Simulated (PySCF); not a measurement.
Assignment exercise: C₄H₅B

Geometry:
```
atom   x (Å)   y (Å)   z (Å)
  B1  -0.082   1.285   0.112
  C2  -1.262   0.261  -0.146
  C3  -0.686  -0.954  -0.189
  C4   0.808  -0.875   0.013
  C5   1.225   0.392   0.189
  H6  -0.161   2.484   0.233
  H7  -2.333   0.428  -0.271
  H8  -1.196  -1.911  -0.349
  H9   1.438  -1.772   0.011
 H10   2.267   0.670   0.352
```

[PySCF 2.14.0 with density-fitted response routines: coordinates at the PBE0-D3(BJ)/def2-SVP level; σ from GIAO-KT3/pcSseg-2; non-relativistic Hamiltonian; isolated molecule; single conformer; one averaged value for each set of equivalent atoms]

References, each an isolated molecule treated in the same way: 13C (σref 181.31) and 1H (σref 31.35) vs TMS.

Question: Assign these signals to the numbered atoms. 13C{1H} NMR (computed): δ 159.8 (CH), 124.8 (CH).

Answer: 
```tsv
δ (ppm)	atoms	environment	reason
159.8	C3/C4	alkene CH	the olefinic region
124.8	C2/C5	alkene CH	–
```

Question: Assign these signals to the numbered atoms. 1H NMR (500 MHz, computed): δ 6.64 (m, 2H), 6.55 (br, 1H), 5.27 (m, 2H).

Answer: 
6.64 → H8/H9, hydrogen on an alkene CH: a vinylic proton, deshielded by the sp2 carbon and the C=C anisotropy
6.55 → H6, hydrogen on a boron bonded to 2 C, in a 5-membered ring
5.27 → H7/H10, hydrogen on an alkene CH: a vinylic proton, deshielded by the sp2 carbon and the C=C anisotropy

H8/H9 and H6 lie closer than the usual error of such a calculation, so a measured spectrum could show them in the other order.

Hydrogens on boron are broadened and split by 11B (spin 3/2, 80 %) and 10B (spin 3). A carbon bonded to boron is broadened by the quadrupolar boron nucleus and is often missing from a measured spectrum. Shifts are as computed, not scaled to solution data. Of 1211 compounds with measured shifts, 218 miss one by over three times the rms of a fit or turn the order of signals round; such compounds aren't used in these exercises. No couplings were computed; multiplicities are counted from neighbouring protons, with m where these are inequivalent, close in shift, in a saturated or five-membered ring or joined by F or P, and br s for small geminal =CH2 splittings.

The KT3/pcSseg-2 NMR shielding run behind this (10 atoms in its input) took 22 s of wall time on one thread (processor not recorded).
